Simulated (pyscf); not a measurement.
One elimination on the singlet surface with elements of a group swapped. ωB97M-D3(BJ)/def2-TZVP, kcal/mol, from the reactant's lowest minimum found. Structures and frequencies: ωB97X-D3(BJ)/def2-SVP in PySCF.

```tsv
step	barrier	reaction energy	imaginary mode (i cm⁻¹)
H₃C–W(=O)(=O)–OH → O=W(=O)=O + CH₄	56.3	+60.6	1375
H₃C–Cr(=O)(=O)–OH -> O=Cr(=O)=O + CH₄	[?]	[?]	1469
```

### Question
Some entries are withheld; supply them.

### Answer

- H₃C–Cr(=O)(=O)–OH -> O=Cr(=O)=O + CH₄, barrier: 45.5
- H₃C–Cr(=O)(=O)–OH -> O=Cr(=O)=O + CH₄, reaction energy: +43.3

Row 1: On the product side the descent ends in an adduct with a C–W contact, 25.5 kcal/mol under the separated species and 17.3 kcal/mol under the saddle at ωB97X-D3(BJ)/def2-TZVP. Row 2: On the product side the descent ends in an adduct with a C–Cr contact, 19.4 kcal/mol under the separated species and 20.4 kcal/mol under the saddle at ωB97X-D3(BJ)/def2-TZVP. Each row is the saddle that its search found. Elements past Kr carry the def2 core potentials, without spin-orbit coupling.
